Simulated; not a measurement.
Relaxations of different proposals for one formula. [propane]+. Multiplicity 2 throughout.

Atoms are numbered as in this geometry, which each start damages in one way:

```xyz
11

C      1.1284     0.5163    -0.3186
C      0.1319    -0.6060    -0.0596
C     -1.2270    -0.0637     0.3631
H      2.0927     0.1134    -0.6192
H      0.7685     1.1707    -1.1096
H      1.2712     1.1139     0.5791
H      0.5200    -1.2620     0.7231
H      0.0172    -1.2052    -0.9659
H     -1.9266    -0.8763     0.5441
H     -1.1369     0.5210     1.2761
H     -1.6396     0.5777    -0.4126
```
Charge +1, spin multiplicity 2.

Level of theory: PBE0-D3(BJ)/def2-TZVP, unrestricted.

A symmetric start tends to keep its symmetry and may stop on a saddle point; such points were followed down their imaginary modes. ΔE is the electronic energy of the final structure above the lowest one found. Bonds are judged by distance (1.2 times the sum of covalent radii, 1.32 for bridging hydrogen, 1.5 where pieces are held stiffly; atoms across a flat four-ring of two O, N, S or halogen bridges, and doubly bridged s-block atoms, are not joined). An optimiser finds the nearest stationary point, so a lower structure may exist.

```tsv
	start	first stationary point	final structure	point group	ΔE (kcal/mol)
A	all coordinates scaled by 0.88	first-order saddle (C2v; mode on H; against the end: another conformation, C–C–C–H torsions 56/180° against 33/34/80/162°)	same bonds; against D: C–C 1.46 against 1.57 Å; C–H 1.09/1.10/1.11 against 1.09 Å; sorted bond angles differing by up to 39°; C–C–C–H torsions 33/34/80/162° against 67/180°, perhaps another electronic state	C2	[?]
B	bond C3-H9 stretched by 1.4 A	minimum	same bonds	C2v	0.0
C	bond C1-H6 stretched by 0.5 A	minimum	same bonds; against D: C–C 1.46/1.60 against 1.57 Å; sorted bond angles differing by up to 26°; C–C–C–H torsions 36/39/76/90/159/170° against 67/180°, perhaps another electronic state	C1	[?]
D	all coordinates scaled by 1.25	minimum	same bonds	C2v	0.0
```

Question: Estimate the withheld entries.

Answer: 
- A, ΔE (kcal/mol): 1.6
- C, ΔE (kcal/mol): 1.1
